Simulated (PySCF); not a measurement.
All of these have the formula C5H7N. Level of theory: TDDFT PBE0/def2-SVPD, vertical, gas phase, core orbitals frozen in the response in PySCF 2.14.0, density-fitted response routines. Geometries: GFN2-xTB; one conformer of each isolated species. Triplets are in the Tamm–Dancoff approximation.

Problem. Rank by computed HOMO energy, lowest first.
A. `C#C/C=C/CN`
B. `C=CCCC#N`
C. `C(/CC#C)(C)=N\[H]`
D. `Cn1cccc1`

Solution. B (-7.94 eV), C (-7.37 eV), A (-6.82 eV), D (-6.06 eV).

```
         SMILES  HOMO (eV)  LUMO (eV)  T1 (eV)  first f ≥ 0.01 (nm)  f (S1)  α (au)    S1 mainly
       C=CCCC#N      -7.94      -0.14     4.47                  172   0.032    63.2  H→L+1 (87%)
[H]/N=C(\C)CC#C      -7.37      -0.16     4.52                  186   0.006    65.0    H→L (91%)
     C#C/C=C/CN      -6.82      -0.90     3.39                  243   0.158    73.7    H→L (62%)
       Cn1cccc1      -6.06       0.74     4.38                  196   0.000    64.1    H→L (97%)
```

H and L stand for HOMO and LUMO.

- `C=CCCC#N`: Löwdin shares by element: HOMO carbon 81% or more (atoms not listed hold the other 19%); LUMO carbon 67% or more, hydrogen 6% or more (atoms not listed hold the other 27%).
- `[H]/N=C(\C)CC#C`: Löwdin shares by element: HOMO nitrogen 48%, carbon 27% or more (atoms not listed hold the other 25%); LUMO carbon 43% or more, nitrogen 31% (atoms not listed hold the other 26%).
- `C#C/C=C/CN`: Löwdin shares by element: HOMO carbon 47% or more, nitrogen 28% (atoms not listed hold the other 25%); LUMO carbon 79% or more (atoms not listed hold the other 21%).
- `Cn1cccc1`: Löwdin shares by element: HOMO carbon 83% or more (atoms not listed hold the other 17%); LUMO carbon 35% or more, hydrogen 32% or more (atoms not listed hold the other 33%).

Time and hardware: 4 timed runs behind this (TDDFT PBE0/def2-SVPD; inputs of 13 atoms) needed 15 to 44 s of wall time each, on one thread of Arm Neoverse V2 or Intel Xeon at 2.5 GHz (where recorded). Some hosts were shared with other jobs, which can slow a run.
